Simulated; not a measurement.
Geometry (Å), basis cc-pVTZ:
```xyz
6

C     -0.71994    -0.04380    -0.00540
C      0.71994     0.04380     0.00540
H     -1.33154     0.49434     0.71320
H     -1.25097    -0.65147    -0.73258
H      1.33086    -0.64327     0.58397
H      1.25165     0.80040    -0.56458
```

Output of a run of the program:

```
WARN dft: RAYON_NUM_THREADS=1 ignored (pool sized by the plan → 1); use --threads N
Functional definition: HF
integrals: 0.03 GiB planned
222 factors; integrals over basis functions are off by at most 9.3e-1 eV
282 factors; integrals over basis functions are off by at most 6.5e-1 eV
mean field: 0.17 GiB planned
mean field evaluation 1: about -2120.5288 eV, gradient 1.6e1 eV
mean field evaluation 2: about -2122.0588 eV, gradient 5.4e0 eV
mean field evaluation 4: about -2122.3281 eV, gradient 5.9e-1 eV
mean field evaluation 8: about -2122.3351 eV, gradient 1.6e-6 eV
mean field -2122.33508998 eV, -77.9943759864 hartree, gradient 1.6e-6 eV, S^2 2.014023; 0 other end points of the search recorded, 0 dependent functions left out
2 core orbitals not correlated
reference -2122.33508998 eV, -77.9943759864 hartree; 7, 5 occupied and 107, 109 virtual orbitals, 282 factors
second order -7.97687899 eV of doubles, -0.00000000 eV of singles
Total energy: -2130.31196897 eV, -78.2875208824 hartree
```

Question: Write an input that produces this run.

Answer: Several could match; the one computed here: 
```yaml
crystal:
  periodic: [false, false, false]
  atoms:
    - {symbol: C, position_ang: [-0.71993907, -0.04380357, -0.00540404]}
    - {symbol: C, position_ang: [0.71993907, 0.04380357, 0.00540404]}
    - {symbol: H, position_ang: [-1.33153966, 0.49433659, 0.71319632]}
    - {symbol: H, position_ang: [-1.25097276, -0.65146555, -0.73258128]}
    - {symbol: H, position_ang: [1.33086456, -0.64327154, 0.58396641]}
    - {symbol: H, position_ang: [1.25164786, 0.80040050, -0.56458145]}
basis:
  gaussian:
    orbitals: cc-pVTZ
    fitting: {mean_field: def2-universal-jkfit, correlation: cc-pVTZ-RIFIT.json}
magnetization: {spin_polarized: true, initial_magnetization: 2}
correlation: {method: mp2, electrons: outside_noble_gas}
``` A basis named .json is the Basis Set Exchange file of that set.

Keys are those of the program.
